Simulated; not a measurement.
Basis-set extrapolation for C$_{4}$H$_{8}$S, SMILES `C=CSCC` (PBE0-D4/def2-TZVP geometry, frozen core, the Gaussian-basis code of the program). Multiplicity 1, RHF reference.

```json
{"": "HF", "def2-TZVPP": "-553.703970", "def2-QZVPP": "-553.722565"}
{"": "MP2 correlation", "def2-TZVPP": "-0.857993", "def2-QZVPP": "-0.916589"}
{"": "CCSD(T) correlation", "def2-TZVPP": "-0.952372", "def2-QZVPP": "not run"}
```

Energies in hartree. Use E(X) = E(∞) + A·exp(−7.88·√X) for Hartree–Fock and E(X) = E(∞) + B·X^(−2.97) for correlation, with X = 3 and 4, and add CCSD(T) minus MP2 of the smaller set to the MP2 limit.

Task: What is the CCSD(T) energy at the basis-set limit?

Result: HF limit: -553.722565 + (-0.018595) × 0.13774 = -553.72513. MP2 limit: -0.916589 + (-0.058596) × 0.74074 = -0.95999. Higher-order term: -0.952372 − (-0.857993) = -0.09438. Total: -554.77950 hartree, 3.35 eV below CCSD(T)/def2-TZVPP.

Wall-clock times of runs on this molecule (13 atoms): PBE0-D4/def2-TZVPP single point, 6.5 s; PBE0-D4/def2-TZVP relaxation, 33 s. They ran on one NVIDIA H100 GPU, with 2 threads of AMD EPYC 7R13. The hosts and some GPUs were shared, and the program was a development build.
